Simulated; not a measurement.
**Nudged elastic band run: ClH₅NSi**

Input file:

```yaml
crystal:
  periodic: [false, false, false]
  atoms:
    - { symbol: Si, position_ang: [0.246127, 0.198102, 0.103803] }
    - { symbol: H, position_ang: [1.293504, 0.934526, 0.839674] }
    - { symbol: H, position_ang: [0.6173, 0.13778, -1.334553] }
    - { symbol: H, position_ang: [-1.098617, 0.795435, 0.228054] }
    - { symbol: Cl, position_ang: [0.204134, -1.804235, 0.727199] }
    - { symbol: "N", position_ang: [-0.472918, 0.048242, 2.96333] }
    - { symbol: H, position_ang: [-1.33285, -0.475994, 3.185494] }
    - { symbol: H, position_ang: [0.229219, -0.380556, 3.5853] }
magnetization:
  spin_polarized: true
  initial_magnetization: 1
basis:
  gaussian: { orbitals: "6-31G*" }
hamiltonian:
  xc: b3lyp
  dispersion: d4
neb:
  order_check: false
  images: 5
  f_tol: 0.05
  max_iterations: 60
  final_atoms:
    - { symbol: Si, position_ang: [0.07999153, -0.00338666, -0.17687644] }
    - { symbol: H, position_ang: [1.01076855, 0.50803724, 2.82303988] }
    - { symbol: H, position_ang: [0.51787585, 0.13183969, -1.59666033] }
    - { symbol: H, position_ang: [-1.22543322, 0.68613585, 0.02581689] }
    - { symbol: Cl, position_ang: [-0.21017775, -2.03853196, 0.19425384] }
    - { symbol: "N", position_ang: [0.14371763, 0.17507532, 3.23863711] }
    - { symbol: H, position_ang: [-0.01938915, -0.76915811, 2.89608777] }
    - { symbol: H, position_ang: [-0.61145446, 0.76328864, 2.89400228] }
  initial_path:
    images:
      - { positions_ang: [[0.246127, 0.198102, 0.103803], [1.293504, 0.934526, 0.839674], [0.6173, 0.13778, -1.334553], [-1.098617, 0.795435, 0.228054], [0.204134, -1.804235, 0.727199], [-0.472918, 0.048242, 2.96333], [-1.33285, -0.475994, 3.185494], [0.229219, -0.380556, 3.5853]] }
      - { positions_ang: [[0.16900216, 0.12126031, 0.06894265], [0.85052174, 0.63044577, 1.12898578], [0.85751313, 0.21794991, -1.043606], [-1.06327786, 0.82073102, -0.02995589], [0.00890835, -1.8753153, 0.26519157], [-0.34040005, 0.05409334, 2.99766226], [-0.9965549, -0.58564261, 3.32946489], [0.20018642, 0.06977756, 3.58161574]] }
      - { positions_ang: [[0.09187733, 0.04441863, 0.0340823], [0.40753949, 0.32636553, 1.41829755], [1.09772627, 0.29811981, -0.75265899], [-1.02793873, 0.84602703, -0.28796579], [-0.18631729, -1.94639559, -0.19681586], [-0.20788209, 0.05994469, 3.03199452], [-0.66025981, -0.69529122, 3.47343579], [0.17115384, 0.52011112, 3.57793149]] }
      - { positions_ang: [[0.01475249, -0.03242306, -0.00077805], [-0.03544277, 0.0222853, 1.70760933], [1.3379394, 0.37828972, -0.46171199], [-0.99259959, 0.87132305, -0.54597568], [-0.38154294, -2.01747589, -0.65882329], [-0.07536414, 0.06579603, 3.06632677], [-0.32396471, -0.80493983, 3.61740668], [0.14212125, 0.97044467, 3.57424723]] }
      - { positions_ang: [[0.03649884, -0.02274426, -0.05947751], [0.31329434, 0.18420261, 2.07941951], [1.06458488, 0.29613971, -0.8400281], [-1.0702108, 0.80959398, -0.35537816], [-0.32442121, -2.02449458, -0.37446425], [-0.00233688, 0.10222246, 3.12376355], [-0.22243952, -0.79301259, 3.37696704], [-0.10907065, 0.90139266, 3.34749891]] }
      - { positions_ang: [[0.05824518, -0.01306546, -0.11817698], [0.66203145, 0.34611993, 2.45122969], [0.79123037, 0.2139897, -1.21834422], [-1.14782201, 0.74786491, -0.16478063], [-0.26729948, -2.03151327, -0.09010521], [0.07069037, 0.13864889, 3.18120033], [-0.12091434, -0.78108535, 3.13652741], [-0.36026255, 0.83234065, 3.1207506]] }
      - { positions_ang: [[0.07999153, -0.00338666, -0.17687644], [1.01076855, 0.50803724, 2.82303988], [0.51787585, 0.13183969, -1.59666033], [-1.22543322, 0.68613585, 0.02581689], [-0.21017775, -2.03853196, 0.19425384], [0.14371763, 0.17507532, 3.23863711], [-0.01938915, -0.76915811, 2.89608777], [-0.61145446, 0.76328864, 2.89400228]] }
```

Launched with:

```bash
$ dft run input.yaml --threads 1 --pin off --max-ram 2048MiB --backend cpu --events-out ev --progress --plain --runs-dir out
```

Output, in part (warnings, iteration lines, the closing report on the highest movable image, with atoms numbered from 0):

```
NEB end point (image 0): max|allowed force component| = 8.414e-3 eV/Å (the criterion of neb.relax_end_points is 1.000e-2)
NEB end point (image 6): max|allowed force component| = 1.512e-2 eV/Å (the criterion of neb.relax_end_points is 1.000e-2)
NEB iter   1: max|band force component| = 1.559e1 eV/Å  barrier→ = 3.0301 eV  barrier← = 3.6681 eV  Δτ_max = 0.2000 Å  (350 SCF iters)
NEB iter   2: max|band force component| = 3.631e0 eV/Å  barrier→ = 0.7608 eV  barrier← = 1.3988 eV  Δτ_max = 0.1938 Å  (169 SCF iters)
NEB iter   3: max|band force component| = 1.991e0 eV/Å  barrier→ = 0.2691 eV  barrier← = 0.9071 eV  Δτ_max = 0.2000 Å  (166 SCF iters)
NEB iter   4: max|band force component| = 1.410e0 eV/Å  barrier→ = 0.1736 eV  barrier← = 0.8116 eV  Δτ_max = 0.1986 Å  (157 SCF iters)
NEB iter   5: max|band force component| = 1.472e0 eV/Å  barrier→ = 0.1033 eV  barrier← = 0.7413 eV  Δτ_max = 0.1012 Å  (155 SCF iters)
NEB iter   6: max|band force component| = 6.741e-1 eV/Å  barrier→ = 0.0877 eV  barrier← = 0.7257 eV  Δτ_max = 0.2000 Å  (154 SCF iters)
NEB iter   7: max|band force component| = 9.520e-1 eV/Å  barrier→ = 0.5859 eV  barrier← = 1.2239 eV  Δτ_max = 0.1001 Å  (156 SCF iters)
NEB iter   8: max|band force component| = 1.654e0 eV/Å  barrier→ = 0.7643 eV  barrier← = 1.4023 eV  Δτ_max = 0.0510 Å  (157 SCF iters)
NEB iter   9: max|band force component| = 1.205e0 eV/Å  barrier→ = 0.6605 eV  barrier← = 1.2985 eV  Δτ_max = 0.1010 Å  (148 SCF iters)
NEB iter  10: max|band force component| = 7.142e-1 eV/Å  barrier→ = 0.5665 eV  barrier← = 1.2045 eV  Δτ_max = 0.1939 Å  (153 SCF iters)
NEB iter  11: max|band force component| = 1.356e0 eV/Å  barrier→ = 0.4560 eV  barrier← = 1.0940 eV  Δτ_max = 0.1000 Å  (153 SCF iters)
NEB iter  12: max|band force component| = 1.953e0 eV/Å  barrier→ = 0.3475 eV  barrier← = 0.9855 eV  Δτ_max = 0.0500 Å  (151 SCF iters)
NEB iter  13: max|band force component| = 9.924e-1 eV/Å  barrier→ = 0.2544 eV  barrier← = 0.8924 eV  Δτ_max = 0.1004 Å  (145 SCF iters)
NEB iter  14: max|band force component| = 9.544e-1 eV/Å  barrier→ = 0.2311 eV  barrier← = 0.8691 eV  Δτ_max = 0.1973 Å  (151 SCF iters)
NEB iter  15: max|band force component| = 1.377e0 eV/Å  barrier→ = 0.2605 eV  barrier← = 0.8985 eV  Δτ_max = 0.1012 Å  (150 SCF iters)
NEB iter  16: max|band force component| = 4.385e-1 eV/Å  barrier→ = 0.1598 eV  barrier← = 0.7978 eV  CI = image 3  Δτ_max = 0.1897 Å  (149 SCF iters)
NEB iter  17: max|band force component| = 1.751e0 eV/Å  barrier→ = 0.3347 eV  barrier← = 0.9727 eV  CI = image 3  Δτ_max = 0.1006 Å  (155 SCF iters)
NEB iter  18: max|band force component| = 1.050e0 eV/Å  barrier→ = 0.2751 eV  barrier← = 0.9131 eV  CI = image 3  Δτ_max = 0.1970 Å  (152 SCF iters)
NEB iter  19: max|band force component| = 4.388e-1 eV/Å  barrier→ = 0.2710 eV  barrier← = 0.9090 eV  CI = image 3  Δτ_max = 0.1382 Å  (147 SCF iters)
NEB iter  20: max|band force component| = 4.726e-1 eV/Å  barrier→ = 0.2827 eV  barrier← = 0.9207 eV  CI = image 3  Δτ_max = 0.2000 Å  (150 SCF iters)
NEB iter  21: max|band force component| = 4.240e-1 eV/Å  barrier→ = 0.2651 eV  barrier← = 0.9031 eV  CI = image 3  Δτ_max = 0.1978 Å  (152 SCF iters)
NEB iter  22: max|band force component| = 3.938e-1 eV/Å  barrier→ = 0.2535 eV  barrier← = 0.8915 eV  CI = image 3  Δτ_max = 0.2000 Å  (152 SCF iters)
NEB iter  23: max|band force component| = 4.547e-1 eV/Å  barrier→ = 0.2602 eV  barrier← = 0.8982 eV  CI = image 3  Δτ_max = 0.1939 Å  (153 SCF iters)
NEB iter  24: max|band force component| = 4.455e-1 eV/Å  barrier→ = 0.2869 eV  barrier← = 0.9249 eV  CI = image 3  Δτ_max = 0.2000 Å  (155 SCF iters)
NEB iter  25: max|band force component| = 5.643e-1 eV/Å  barrier→ = 0.3029 eV  barrier← = 0.9409 eV  CI = image 3  Δτ_max = 0.1009 Å  (153 SCF iters)
NEB iter  26: max|band force component| = 4.669e-1 eV/Å  barrier→ = 0.2867 eV  barrier← = 0.9247 eV  CI = image 3  Δτ_max = 0.1004 Å  (148 SCF iters)
NEB iter  27: max|band force component| = 1.611e-1 eV/Å  barrier→ = 0.2783 eV  barrier← = 0.9163 eV  CI = image 3  Δτ_max = 0.1985 Å  (146 SCF iters)
NEB iter  28: max|band force component| = 1.186e-1 eV/Å  barrier→ = 0.2783 eV  barrier← = 0.9163 eV  CI = image 3  Δτ_max = 0.1982 Å  (146 SCF iters)
NEB iter  29: max|band force component| = 2.110e-1 eV/Å  barrier→ = 0.2746 eV  barrier← = 0.9126 eV  CI = image 3  Δτ_max = 0.0993 Å  (148 SCF iters)
NEB iter  30: max|band force component| = 2.040e-1 eV/Å  barrier→ = 0.2737 eV  barrier← = 0.9117 eV  CI = image 3  Δτ_max = 0.0998 Å  (144 SCF iters)
NEB iter  31: max|band force component| = 1.165e-1 eV/Å  barrier→ = 0.2726 eV  barrier← = 0.9106 eV  CI = image 3  Δτ_max = 0.1003 Å  (149 SCF iters)
NEB iter  32: max|band force component| = 1.886e-1 eV/Å  barrier→ = 0.2718 eV  barrier← = 0.9098 eV  CI = image 3  Δτ_max = 0.0500 Å  (144 SCF iters)
NEB iter  33: max|band force component| = 8.361e-2 eV/Å  barrier→ = 0.2713 eV  barrier← = 0.9093 eV  CI = image 3  Δτ_max = 0.0999 Å  (140 SCF iters)
NEB iter  34: max|band force component| = 5.113e-2 eV/Å  barrier→ = 0.2709 eV  barrier← = 0.9089 eV  CI = image 3  Δτ_max = 0.1003 Å  (145 SCF iters)
NEB iter  35: max|band force component| = 7.081e-2 eV/Å  barrier→ = 0.2707 eV  barrier← = 0.9087 eV  CI = image 3  Δτ_max = 0.0501 Å  (144 SCF iters)
NEB iter  36: max|band force component| = 6.429e-2 eV/Å  barrier→ = 0.2704 eV  barrier← = 0.9084 eV  CI = image 3  Δτ_max = 0.0501 Å  (138 SCF iters)
NEB iter  37: max|band force component| = 6.844e-2 eV/Å  barrier→ = 0.2702 eV  barrier← = 0.9082 eV  CI = image 3  Δτ_max = 0.0250 Å  (136 SCF iters)
NEB iter  38: max|band force component| = 6.245e-2 eV/Å  barrier→ = 0.2701 eV  barrier← = 0.9081 eV  CI = image 3  Δτ_max = 0.0250 Å  (138 SCF iters)
NEB iter  39: max|band force component| = 4.325e-2 eV/Å  barrier→ = 0.2700 eV  barrier← = 0.9080 eV  CI = image 3  Δτ_max = 0.0000 Å  (287 SCF iters)
Total energy: -21970.66004217 eV, -807.4068643016 hartree
Atom 0 at    -0.013844     0.075473     0.111739 Å, force     0.002558     0.000799    -0.008288 eV/Å
Atom 1 at    -0.254989     0.321476     1.673386 Å, force     0.001553    -0.000832     0.001721 eV/Å
Atom 2 at     1.327272     0.570791    -0.292547 Å, force    -0.000645     0.000230    -0.001266 eV/Å
Atom 3 at    -1.069797     0.724171    -0.706089 Å, force    -0.001063     0.000081     0.001622 eV/Å
Atom 4 at    -0.070751    -1.977117    -0.254855 Å, force     0.000614    -0.001792    -0.000659 eV/Å
Atom 5 at    -0.294445     0.271902     3.164893 Å, force    -0.007360     0.010164     0.005132 eV/Å
Atom 6 at    -0.654134    -0.690703     3.262245 Å, force    -0.000617    -0.004516     0.000817 eV/Å
Atom 7 at     0.716589     0.157308     3.339528 Å, force     0.004960    -0.004135     0.000920 eV/Å
Dipole moment:     0.188183     0.069901     0.085173 e Å
```

The forces met the threshold. The profile has 2 maxima (images 3, 5) with wells between them (image 4): this band takes more than one step, which may be the mechanism or a detour left from its start path. A vibrational analysis at the climbing image gives one clearly imaginary mode, 900i cm⁻¹: a first-order saddle point.

Final band (atoms are numbered from 1 in the order of the input):

```csv
image,path coordinate (Å),energy (eV),Si1–H2 (Å),H2–N6 (Å)
0,0.00,0.000,1.48,2.90
1,1.26,0.073,1.48,2.75
2,2.51,0.123,1.48,2.43
3,3.77,0.270,1.60,1.49
4,6.06,-0.595,3.87,1.02
5,8.36,-0.514,2.95,1.02
6,10.66,-0.638,3.18,1.02
```

Run time: 12 min on 1 thread of Arm Neoverse V1, on a shared host, peak memory 0.18 GiB.
